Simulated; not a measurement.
We consider SnS (Pnma, No. 62), described by r²SCAN (plane waves, PAW).

Numerical settings: plane-wave cutoff 560 eV, 8×8×4 k mesh (along the axes of the cell as run), Fermi–Dirac smearing 0.01 eV, scalar-relativistic PAW data made under PBE.

Computed at the level's own relaxed cell.

Q: What does this level give for the smallest direct gap on the k points sampled, volume per atom and bulk modulus B0?

A: 
- smallest direct gap on the k points sampled = 1.52 eV
- volume per atom = 25.53 Å³/atom
- bulk modulus B0 = 22.5 GPa

Note: the relaxation could not lower the start's symmetry, so the cell can be a saddle point above a distorted one; the volume lies 5 % above that of the published cell; the bulk modulus comes from volumes at which shape and atoms were relaxed.

Spin–orbit coupling is not included.

The computed numbers hold no vibrational or temperature effects.

It cost about 50 core-minutes (a rough figure) of CPU time.
